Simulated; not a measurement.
Which isomer of CHBCl gives these data?

These gas-phase data were calculated for one isomer of CHBCl at B3LYP-D3(BJ)/def2-SVP (harmonic, unscaled wavenumbers; equilibrium rotational constants with average atomic masses):

| Quantity | Value |
| --- | --- |
| rotational constants | 68.44, 6.93, 6.293 GHz |
| all wavenumbers above 1500 cm⁻¹ | 3182 |

Candidates:

(1) `[B]=CCl`, a doublet
(2) `[CH]=BCl`, a doublet
(3) `B=[C]Cl`, a doublet

**Question.** Assign the data to one candidate and say why. Where the bands don't settle it, estimate the moments of inertia from typical bond lengths.

**Answer.** Candidate (1). No mode falls between 2350 and 2900 cm⁻¹, where the B–H stretch of (3) would stand. The rotational constants decide the rest: (2) would give 4.985 GHz.

The same quantities for all candidates:

```tsv
	rotational constants (GHz)	wavenumbers above 1500 cm⁻¹	E above the lowest, B3LYP-D3(BJ)/def2-SVP (kcal/mol)
(1)	68.44, 6.93, 6.293	3182	52.7
(2)	4.985	3402, 1775	0.0
(3)	5.412	2835, 1765	29.1
```

Each candidate is one conformer. Open shells are spin-unrestricted. Programs: an electronic-structure code.

Cost: 6 timed runs behind this (inputs of 4 atoms) took 19 s to 3.1 min of wall time each (median 21 s), on one thread of Arm Neoverse V2. Launch command: `dft run input.yaml --threads 1 --pin off --max-ram 2610MiB --events-out events.jsonl --progress --plain --runs-dir runs`. The hosts were shared with other jobs. The program was a development build.
